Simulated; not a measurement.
Input:
A basis named .json is the Basis Set Exchange file of that set.

Input:
```yaml
crystal:
  periodic: [false, false, false]
  atoms:
    - {symbol: C, position_ang: [-0.00210137, 1.08174360, 0.12090538]}
    - {symbol: C, position_ang: [0.00074144, -1.08083876, 0.12875855]}
    - {symbol: C, position_ang: [-1.08060230, -0.00189518, -0.13071652]}
    - {symbol: C, position_ang: [1.08196223, 0.00099034, -0.11894741]}
    - {symbol: H, position_ang: [0.00026723, 1.95675874, -0.52885732]}
    - {symbol: H, position_ang: [-0.00819803, 1.41962592, 1.15832029]}
    - {symbol: H, position_ang: [0.00541670, -1.96054058, -0.51463211]}
    - {symbol: H, position_ang: [-0.00447679, -1.41119264, 1.16860008]}
    - {symbol: H, position_ang: [-1.96147548, -0.00072250, 0.51108544]}
    - {symbol: H, position_ang: [-1.40906020, -0.00610522, -1.17116306]}
    - {symbol: H, position_ang: [1.95579155, 0.00450434, 0.53240399]}
    - {symbol: H, position_ang: [1.42173502, -0.00232806, -1.15575731]}
basis:
  gaussian:
    orbitals: aug-cc-pVTZ
    fitting: {mean_field: def2-universal-jkfit, correlation: aug-cc-pVTZ-RIFIT.json}
magnetization: {spin_polarized: true, initial_magnetization: 2}
correlation: {method: mp2, electrons: outside_noble_gas}
```

Question: Which total energy does the run end on?

Answer: -156.54375 Eh (RI-MP2/aug-cc-pVTZ). The basis has 368 functions.

This state (charge 0, triplet) is run at the relaxed geometry of the species with charge 0 and multiplicity 1, and is a spin state other than that species' own.
